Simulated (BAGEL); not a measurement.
# [NH3]+ (SMILES [NH3+]) at FCI/STO-3G (density fitting with qzvpp-jkfit)

Aim: the energy change on altering one bond length of [NH3]+ at FCI/STO-3G (density fitting with qzvpp-jkfit), from 2 runs. 

Program for the calculation: BAGEL 1.2.2.

2 further runs of the same task are left out: 2 set aside as unsound or not needed.

### Step 1. Starting point

[NH3]+: 4 atoms, total charge +1, spin state doublet. SMILES: `[NH3+]`. The shape is that of a GFN2-xTB optimisation.

Bond lengths: N1–H2 1.028 Å, N1–H3 1.028 Å, N1–H4 1.028 Å. Angles: H2–N1–H3 120.0°, H2–N1–H4 120.0°, H3–N1–H4 120.0°.

### Step 2. The energy at FCI/STO-3G (density fitting with qzvpp-jkfit)

Contents of input.json:

```json
{ "bagel" : [

{
  "title" : "molecule",
  "basis" : "sto-3g",
  "df_basis" : "qzvpp-jkfit",
  "angstrom" : "true",
  "geometry" : [
    { "atom" : "N", "xyz" : [    0.000140,   -0.000820,   -0.000330 ] },
    { "atom" : "H", "xyz" : [    0.510700,   -0.238750,    0.859300 ] },
    { "atom" : "H", "xyz" : [   -0.995460,   -0.239520,   -0.089810 ] },
    { "atom" : "H", "xyz" : [    0.484620,    0.479080,   -0.769160 ] }
  ]
},
{ "title" : "hf", "charge" : 2 },
{ "title" : "fci", "nstate" : 1, "charge" : 1, "ncore" : 1, "nspin" : 1 }

]}
```

On the command line:

```
$ BAGEL_NUM_THREADS=1 BAGEL input.json > input.out
```

The log of the run:

```text
* using 1 threads per process

  ===============================================================
  ===============================================================

  *** Geometry ***

  { "atom" : "N", "xyz" : [      0.000265,     -0.001550,     -0.000624 ] },
  { "atom" : "H", "xyz" : [      0.965083,     -0.451172,      1.623842 ] },
  { "atom" : "H", "xyz" : [     -1.881147,     -0.452627,     -0.169716 ] },
  { "atom" : "H", "xyz" : [      0.915799,      0.905330,     -1.453502 ] },

  Number of auxiliary basis functions:      131

  Since a DF basis is specified, we compute 2- and 3-index integrals:
    o Being stored without compression. Storage requirement is 0.000 GB

  Number of basis functions:        8
  Number of electrons      :       10

    * METHOD: MOLECULE                             0.02

  *** RHF ***

  === Nuclear Repulsion ===
    11.7049204604

      * DIIS with orbital gradients will be used.

  === RHF iteration (sto-3g) ===
      0        -54.18135037          0.09304971           0.00
      1        -54.34019500          0.00722802           0.00
      2        -54.34109701          0.00082850           0.00
      3        -54.34111232          0.00009050           0.00
      4        -54.34111251          0.00000030           0.00
      5        -54.34111251          0.00000001           0.00
    * SCF iteration converged.

    * Permanent dipole moment:
           (    0.000168,    -0.001309,    -0.000537) a.u.

    * METHOD: HF                                   0.02

  ---------------------------
        FCI calculation
  ---------------------------

  Performs exactly the same way as Knowles & Handy 1984 CPL

  o alpha-beta strings
      length:            70
  o size of the space
      determinant space:  1225
      spin-adapted space: 784

  o single displacement lists (alpha)
      length:           560
  o single displacement lists (beta)
      length:           525

     guess   0:   closed 111....              open ...1...

  === FCI iteration ===

      0  0       -55.13475242     1.25e-02      0.00
      1  0       -55.25127999     4.20e-03      0.00
      2  0       -55.26108315     9.40e-04      0.00
      3  0       -55.26152892     2.13e-04      0.00
      4  0       -55.26154887     4.82e-05      0.00
      5  0       -55.26154987     9.03e-06      0.00
      6  0       -55.26154990     1.05e-06      0.00
      7  0       -55.26154990     1.77e-07      0.00
      8  0       -55.26154990     3.00e-08      0.00
      9  0       -55.26154990     5.81e-09      0.00
     10  0       -55.26154990     9.08e-10      0.00
     11  0       -55.26154990     1.23e-10      0.00
     12  0 *     -55.26154990     2.72e-11      0.00

     * ci vector, state   0, <S^2> = 0.7500
       222a...     0.9542992985
       22aa.b.     0.1295619486
       2a2a..b     0.1295529162
       a22ab..    -0.1019916673
       22ba.a.    -0.0938870990
       2b2a..a    -0.0938840085
       a22ba..    -0.0603917969
       22.a.2.     0.0535391982
       2.2a..2     0.0535077172

    * METHOD: FCI                                  0.01

  ===============================================================
```

It took 0.36 s on 1 thread of Intel Xeon 6975P-C (Granite Rapids), shared host; peak memory 0.078 GiB.

### Step 3. The distorted shape at the same level

Contents of input.json:

```json
{ "bagel": [

{
  "title": "molecule",
  "basis": "sto-3g",
  "df_basis": "qzvpp-jkfit",
  "angstrom": true,
  "geometry": [
    { "atom": "N", "xyz": [      -0.145212,      -0.144798,       0.230332 ] },
    { "atom": "H", "xyz": [       0.365348,      -0.382728,       1.089962 ] },
    { "atom": "H", "xyz": [      -1.140812,      -0.383498,       0.140852 ] },
    { "atom": "H", "xyz": [       0.484620,       0.479080,      -0.769160 ] }
  ]
},

{
  "title": "hf",
  "charge": 2
},

{
  "title": "fci",
  "nstate": 1,
  "charge": 1,
  "ncore": 1,
  "nspin": 1
}

]}
```

On the command line:

```
$ BAGEL_NUM_THREADS=1 BAGEL input.json > input.out
```

The log of the run:

```text
* using 1 threads per process

  ===============================================================
  ===============================================================

  *** Geometry ***

  { "atom" : "N", "xyz" : [     -0.274411,     -0.273629,      0.435264 ] },
  { "atom" : "H", "xyz" : [      0.690408,     -0.723251,      2.059730 ] },
  { "atom" : "H", "xyz" : [     -2.155822,     -0.724706,      0.266172 ] },
  { "atom" : "H", "xyz" : [      0.915799,      0.905330,     -1.453502 ] },

  Number of auxiliary basis functions:      131

  Since a DF basis is specified, we compute 2- and 3-index integrals:
    o Being stored without compression. Storage requirement is 0.000 GB

  Number of basis functions:        8
  Number of electrons      :       10

    * METHOD: MOLECULE                             0.01

  *** RHF ***

  === Nuclear Repulsion ===
    10.7940646165

      * DIIS with orbital gradients will be used.

  === RHF iteration (sto-3g) ===
      0        -54.17306442          0.10012264           0.00
      1        -54.34611303          0.01096999           0.00
      2        -54.34823352          0.00124212           0.00
      3        -54.34826843          0.00012254           0.00
      4        -54.34826882          0.00001306           0.00
      5        -54.34826882          0.00000063           0.00
      6        -54.34826882          0.00000010           0.00
      7        -54.34826882          0.00000004           0.00
      8        -54.34826882          0.00000002           0.00
      9        -54.34826882          0.00000000           0.00
    * SCF iteration converged.

    * Permanent dipole moment:
           (   -0.215312,    -0.214761,     0.341420) a.u.

    * METHOD: HF                                   0.02

  ---------------------------
        FCI calculation
  ---------------------------

  Performs exactly the same way as Knowles & Handy 1984 CPL

  o alpha-beta strings
      length:            70
  o size of the space
      determinant space:  1225
      spin-adapted space: 784

  o single displacement lists (alpha)
      length:           560
  o single displacement lists (beta)
      length:           525

     guess   0:   closed 111....              open ...1...

  === FCI iteration ===

      0  0       -55.07710071     1.25e-02      0.00
      1  0       -55.21055627     4.91e-03      0.00
      2  0       -55.22724209     1.30e-03      0.00
      3  0       -55.22823791     3.40e-04      0.00
      4  0       -55.22829917     7.71e-05      0.00
      5  0       -55.22830235     1.59e-05      0.00
      6  0       -55.22830246     2.48e-06      0.00
      7  0       -55.22830247     4.53e-07      0.00
      8  0       -55.22830247     8.55e-08      0.00
      9  0       -55.22830247     1.91e-08      0.00
     10  0       -55.22830247     7.27e-09      0.00
     11  0       -55.22830247     2.45e-09      0.00
     12  0       -55.22830247     9.46e-10      0.00
     13  0       -55.22830247     1.95e-10      0.00
     14  0 *     -55.22830247     4.21e-11      0.00

     * ci vector, state   0, <S^2> = 0.7500
       222a...     0.9312280295
       22aab..    -0.1788355758
       22baa..     0.1211386601
       2a2a..b    -0.1203535608
       22.a2..     0.0969242370
       22aa.b.     0.0956753556
       2b2a..a     0.0851157796
       a22ab..     0.0791922875
       22ba.a.    -0.0719567576
       a22a.b.     0.0713815201
       22aba..    -0.0576969157
       2.2a..2     0.0533778209

    * METHOD: FCI                                  0.00

  ===============================================================
```

Run time: 0.34 s. Hardware: 1 thread of Intel Xeon 6975P-C (Granite Rapids), shared host; peak memory 0.078 GiB.

### Step 4. What came out

Level: FCI/STO-3G (density fitting with qzvpp-jkfit), 1 core orbital frozen.

| quantity | value |
| --- | --- |
| first shape: total energy | -55.26155 Eh |
| distorted shape: total energy | -55.22830 Eh |
| energy change with the N1–H4 bond stretched from 1.028 to 1.336 Å | 0.905 eV |

In words: With the N1–H4 bond stretched from 1.028 to 1.336 Å the energy rises by 0.90 eV (20.9 kcal/mol). The first shape isn't relaxed at this level, so the change isn't measured from a minimum. The minimal basis adds a large error of its own.
